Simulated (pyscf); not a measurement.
Hydrogen abstraction: H₂N–Hf(NH₂)(NH₂)–NH₂ + H atom (H•) -> [HN–Hf(NH₂)(NH₂)–NH₂]• + hydrogen (H₂)

Gas phase, doublet surface, charge 0. Bonds broken: N1–H6. Bonds formed: H6–H14. Optimised with ωB97X-D3(BJ)/def2-SVP in PySCF.

Transition state (Å):

```xyz
14

N      0.8855     1.8233    -0.6438
Hf    -0.0951     0.4392     0.5199
N     -0.5522    -1.2950    -0.4758
N     -1.8254     1.3290     1.1559
N      1.0092    -0.0779     2.1589
H      0.0298     2.0115    -1.6684
H      1.7207     2.2439    -1.0474
H     -0.8538    -1.3866    -1.4442
H     -0.5000    -2.2298    -0.0757
H     -2.7256     0.8776     1.3027
H     -1.9498     2.3327     1.2753
H      0.8172     0.1358     3.1347
H      1.8784    -0.6088     2.1148
H     -0.4149     1.9954    -2.4397
```

One imaginary mode, 1248i cm⁻¹; descent along it reached the two sides named.

```csv
bond,change,reactant side (Å),saddle,product side
N1–H6,breaks,1.019,1.348,2.6
H6–H14,forms,3.0,0.890,0.763
```

Electronic energies relative to the separated reactants (kcal/mol):

```json
[
 {"level": "ωB97X-D3(BJ)/def2-TZVP", "barrier": "15.8", "reaction energy": "+8.4", "reverse barrier": "7.3"},
 {"level": "PBE/def2-TZVP", "barrier": "10.6", "reaction energy": "+8.0", "reverse barrier": "2.5"},
 {"level": "r²SCAN/def2-TZVP", "barrier": "9.4", "reaction energy": "+4.7", "reverse barrier": "4.7"},
 {"level": "B3LYP-D3(BJ)/def2-TZVP", "barrier": "9.9", "reaction energy": "+4.3", "reverse barrier": "5.7"},
 {"level": "PBE0-D3(BJ)/def2-TZVP", "barrier": "13.8", "reaction energy": "+9.5", "reverse barrier": "4.3"},
 {"level": "M06-2X/def2-TZVP", "barrier": "17.7", "reaction energy": "+8.8", "reverse barrier": "8.9"},
 {"level": "ωB97M-D3(BJ)/def2-TZVP", "barrier": "16.1", "reaction energy": "+8.4", "reverse barrier": "7.6"},
 {"level": "HF/def2-TZVP", "barrier": "25.4", "reaction energy": "+2.9", "reverse barrier": "22.4"}
]
```

With ωB97M-D3(BJ)/def2-TZVP energies and thermal terms (ideal gas, 1 atm, RRHO with modes under 100 cm⁻¹ raised to 100, one conformer, R ln 2 for chiral ones without a mode under 150 cm⁻¹), in kcal/mol:

| T (K) | ΔH‡ | ΔG‡ | ΔH | ΔG |
|---|---|---|---|---|
| 298 | 13.9 | 20.0 | +7.2 | +5.5 |
| 600 | 13.5 | 26.5 | +7.2 | +3.8 |
| 900 | 13.3 | 33.0 | +6.9 | +2.1 |
| 1200 | 13.2 | 39.6 | +6.4 | +0.6 |

This is the saddle that the search found; another between the same sides may lie lower. The angle at the transferred H is 167°. Open-shell species with a d-block atom are single-reference here; other states, and whether the spin sits on metal or ligand, were not checked. Elements past Kr carry the def2 core potentials, without spin-orbit coupling.
